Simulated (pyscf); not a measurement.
H₂N–NH–GaH₂ (SMILES N[NH][GaH2]) -> H₂N–GaH–NH₂ (SMILES [NH2][GaH][NH2]), a concerted two-bond exchange (singlet surface; N–N, Ga–H broken, Ga–N, H–N formed). Structures and frequencies: ωB97X-D3(BJ)/def2-SVP in PySCF. MP2 and CC: frozen core, UHF for open shells. ΔMP2 is the change of the MP2 total energy from the triple- to the quadruple-zeta basis. Energies in kJ/mol from the reactant's lowest minimum found.

Small-basis levels: PySCF, no dispersion term, spherical d functions. AM1 to PM7: differences of heats of formation from MOPAC, which are fitted to 298 K values and so differ in kind from electronic energies by zero-point and thermal terms. Cost: rough CPU time at the saddle relative to B3LYP/6-31G*+LANL2DZ, from one job on a shared machine.

```json
[
 {"level": "HF/6-31G*+LANL2DZ", "barrier": "360.9", "reaction energy": "-216.1", "cost": "0.1"},
 {"level": "MP2/6-31G*+LANL2DZ", "barrier": "403.7", "reaction energy": "-230.8", "cost": "0.1"},
 {"level": "SVWN5/6-31G*+LANL2DZ", "barrier": "303.1", "reaction energy": "-194.9", "cost": "1"},
 {"level": "BP86/6-31G*+LANL2DZ", "barrier": "?", "reaction energy": "-199.6", "cost": "2"},
 {"level": "B3LYP/LANL2DZ", "barrier": "277.0", "reaction energy": "-263.6", "cost": "0.9"},
 {"level": "M06-2X/6-31G*+LANL2DZ", "barrier": "350.2", "reaction energy": "-216.5", "cost": "2"},
 {"level": "B3LYP/def2-SVP", "barrier": "314.3", "reaction energy": "-190.6", "cost": "2"},
 {"level": "AM1", "barrier": "?", "reaction energy": "-130.0", "cost": "–"},
 {"level": "PM3", "barrier": "277.5", "reaction energy": "-139.7", "cost": "–"},
 {"level": "CCSD(T)/def2-TZVPP + ΔMP2(QZVPP)", "barrier": "?", "reaction energy": "-225.5", "cost": "–"}
]
```

Question: Some entries are withheld; supply them.

Answer: 
- BP86/6-31G*+LANL2DZ, barrier: 266.1
- AM1, barrier: 364.0
- CCSD(T)/def2-TZVPP + ΔMP2(QZVPP), barrier: 284.4

Against the last row the barrier runs from -18.3 (BP86/6-31G*+LANL2DZ) to +119.3 kJ/mol (MP2/6-31G*+LANL2DZ). CCSD(T)/def2-TZVPP + ΔMP2(QZVPP) has limits of its own. On the reactant side the descent ends in a point that may be a rotor saddle (no frequency run), 17.8 kJ/mol over the lowest minimum found and 326.9 kJ/mol under the saddle at ωB97X-D3(BJ)/def2-TZVP. At ωB97X-D3(BJ)/def2-TZVP the barrier from the zero used here is 344.7 kJ/mol. The same reactants may have a lower exit, to •HN–NH₂ + GaH₂• (no saddle counted: cutting one bond costs +291.6 kJ/mol at ωB97M-D3(BJ)/def2-TZVP, against +335.6 kJ/mol here; the CCSD(T) barrier of 284.4 kJ/mol lies below both, so the order may differ at that level). This is the saddle that the search found; another between the same sides may lie lower. One closed-shell reference is unstable to symmetry breaking; treat the single-reference values with care. The CCSD(T) − MP2 part came from the unnamed code, without density fitting, on the same reference. The largest closed-shell T1 diagnostic is 0.066, which may signal static correlation. The frozen core leaves the outer d or s,p core shells of the metals and heavy elements correlated in the MP2 and CC values, and def2-TZVPP describes them poorly, which can shift differences by a few kcal/mol. In the def2 sets elements up to Kr have no core potential.
